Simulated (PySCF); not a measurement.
Identify the unknown among the candidates.

All candidates are C4H7N.

* UV, strongest line: among the 8 lowest singlet transitions: S6 at 9.08 eV (137 nm, f = 0.082) [TDDFT wB97X-D/def2-SVPD]
* Dipole: 4.02 D [wB97X-D/def2-SVPD]
* UV, first state: lowest singlet excitation: 8.11 eV (153 nm, f = 0.000) [TDDFT wB97X-D/def2-SVPD]
* Triplet: lowest triplet excitation (Tamm–Dancoff): 6.06 eV [TDA wB97X-D/def2-SVPD]
* Rotational structure: rotational constants A, B, C: 8.014, 4.412, 3.151 GHz [GFN2-xTB]
* XPS: C1s 291.1 (×2), C1s 291.7, C1s 292.9, N1s 406.1 eV [ΔSCF SCAN, pcX-2 on the ionised atom, pcseg-1 elsewhere, spin-free X2C]

Electronic properties: PySCF, gas phase, density fitting. Levels stand in brackets. Isolated species at its GFN2-xTB geometry, gas phase.

Task: Which candidate is it?
A. `[C-]#[N+]C(C)C`
B. `[C-]#[N+]CCC`
C. `C#CCCN`

Result: A. It is `[C-]#[N+]C(C)C`. Numbering: `[C-:1]#[N+:2][CH:3]([CH3:4])[CH3:5]`. The core levels belong to: C1s 291.1 eV, methyl carbon [C4/C5]; C1s 291.7 eV, isocyanide carbon [C1]; C1s 292.9 eV, sp3 carbon bound to nitrogen [C3]; N1s 406.1 eV, isocyanide nitrogen [N2]. The hole state at 291.7 eV has ⟨S²⟩ = 0.84 against 0.75, so that value is less sure. The optimised geometry has point group Cs and is an asymmetric top.

The others, at the same levels:
- `C#CCCN` fails: its computed lowest singlet excitation is 6.58 eV (188 nm, f = 0.017) (against 8.11 eV), lowest triplet excitation (Tamm–Dancoff) is 5.63 eV (against 6.06 eV) and strongest line among the 8 lowest singlet transitions is S5 at 7.63 eV (162 nm, f = 0.062) (against S6 at 9.08 eV).
- `[C-]#[N+]CCC` fails: its computed core binding energies are C1s 290.9, C1s 291.2, C1s 291.8, C1s 292.8, N1s 406.3 eV, rotational constant A is 10.517 GHz (against 8.014 GHz) and smallest rotational constant is 2.905 GHz (against 3.151 GHz).

Each candidate is one conformer, not necessarily the lowest. Dipoles, sizes and rotational constants follow the conformer. The torsions of the flexible species, by atom-mapped SMILES:
- `[CH:1]#[C:2][CH2:3][CH2:4][NH2:5]`: C2–C3–C4–N5 180°, H–N5–C4–C3 -60°, H–N5–C4–C3 60°
- `[C-:1]#[N+:2][CH2:3][CH2:4][CH3:5]`: N2–C3–C4–C5 -66°

Cost: 5 timed runs behind this (inputs of 12 atoms) took 15 to 37 s of wall time each (median 23 s), on one thread (processor not recorded).
